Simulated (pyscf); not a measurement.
`[OH2]` + `[O]=[Hf]([F])[F]` → `[OH][Hf]([OH])([F])[F]`, an addition across a multiple bond or ene-type step (singlet surface; H–O broken, Hf–O, H–O formed). Structures and frequencies: ωB97X-D3(BJ)/def2-SVP in PySCF. Energies in kJ/mol from the separated reactants.

Small-basis levels: PySCF, no dispersion term, spherical d functions. 

Task: In single points B3LYP/6-31G*+LANL2DZ puts the saddle at -148.3 kJ/mol and the reaction energy at -363.9 kJ/mol. Should these be trusted to within a few kcal/mol? Compare with ωB97M-D3(BJ)/def2-TZVP.

Result: ωB97M-D3(BJ)/def2-TZVP gives ΔE‡ = -136.7 kJ/mol and ΔE = -365.9 kJ/mol. B3LYP/6-31G*+LANL2DZ lies 11.6 kJ/mol under it in the barrier and 2.0 kJ/mol over it in the reaction energy, so on this step it holds to within 12.6 kJ/mol. ωB97M-D3(BJ)/def2-TZVP has limits of its own. On the reactant side the descent ends in an adduct with a Hf–O contact, 165.5 kJ/mol under the separated species and 19.7 kJ/mol under the saddle at ωB97X-D3(BJ)/def2-TZVP. At ωB97M-D3(BJ) the saddle lies under the separated reactants, which points to a path from their complex (located at ωB97X-D3(BJ) alone). What is counted as formed (Hf–O) is already present as a longer contact in the reactant adduct; forming that adduct is a step of its own. At the saddle there is also a short H–Hf contact that neither side keeps. At ωB97X-D3(BJ)/def2-TZVP the barrier from the zero used here is -145.8 kJ/mol. This is the saddle that the search found; another between the same sides may lie lower. In the def2 sets elements past Kr carry core potentials, without spin-orbit coupling.
